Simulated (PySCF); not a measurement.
Species: cyclopropylacetonitrile, C₅H₇N.
Geometry (GFN2-xTB, Å), atoms numbered from 1 in this order:
```xyz
13
C5H7N angstrom
N     -2.5234    1.8072   -0.9754
C     -1.9682    0.9215   -0.5135
C     -1.2492   -0.1897    0.0588
C      0.1775   -0.2244   -0.4556
C      1.2282    0.6014    0.2212
C      1.2369   -0.8901    0.3688
H     -1.7744   -1.1137   -0.2053
H     -1.2581   -0.0828    1.1471
H      0.2439   -0.3277   -1.5319
H      1.9887    1.0653   -0.3874
H      0.9371    1.1974    1.0732
H      0.9533   -1.3103    1.3222
H      2.0035   -1.4536   -0.1400
```

The closed-shell ground state was solved at several levels (PySCF, density fitting, gas phase, non-relativistic).

```tsv
level	basis functions	HOMO (eV)	LUMO (eV)	gap (eV)	dipole (D)
PBE0/pcSseg-1	137	-8.78	0.80	9.58	4.07
CAM-B3LYP/def2-SVPD	176	-10.20	1.15	11.35	4.17
```

Estimate the row for B3LYP/pcJ-1, a basis of 232 functions; the other rows only guide the guess.

HOMO -8.52 eV, LUMO 0.54 eV, gap 9.06 eV, dipole 4.06 D.

Over all these levels, which gives the widest orbital gap and which the narrowest?

CAM-B3LYP/def2-SVPD (range-separated hybrid) has the widest, 11.35 eV, and B3LYP/pcJ-1 (global hybrid, 20 % exact exchange) the narrowest, 9.06 eV. Functional and basis both differ between the two, so the spread mixes both effects.

How far do the dipole and the HOMO energy spread over the levels?

The dipole runs from 4.06 to 4.17 D (mean 4.10 D) and the HOMO from -10.20 to -8.52 eV.

One conformer stands for the species.

Wall time of the runs with 13 atoms in the input: PBE0/pcSseg-1 NMR shielding, 12 s; TDDFT CAM-B3LYP/def2-SVPD, 18 s; B3LYP/pcJ-1 indirect spin-spin coupling, 32 s. They ran on one thread (processor not recorded). This isn't a like-for-like benchmark.
